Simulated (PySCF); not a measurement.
Lewis adducts of Ga(H)3. Gas-phase values, no solvent. One relaxed conformer stands for each flexible species; it need not be the lowest. Strings in code marks are SMILES.

Delta-SCF ions had no search for a lower state. 

A: free base pyridine (`c1ccncc1`)
B: adduct with CH3CN
C: adduct with CH3OH ([Ga(H)3(CH3OH)])
D: free base CH3CN
E: adduct with S(CH3)2 ([Ga(H)3(S(CH3)2)])
F: adduct with H2O ([Ga(H)3(H2O)])

Order them by vertical ionisation energy (Delta-SCF) (lowest first) at the level ωB97X-D3(BJ)/def2-TZVP // PBE0-D3(BJ)/def2-SVP in PySCF.

A (9.71 eV), B (9.87 eV), E (9.97 eV), C (10.29 eV), F (10.46 eV), D (12.31 eV)
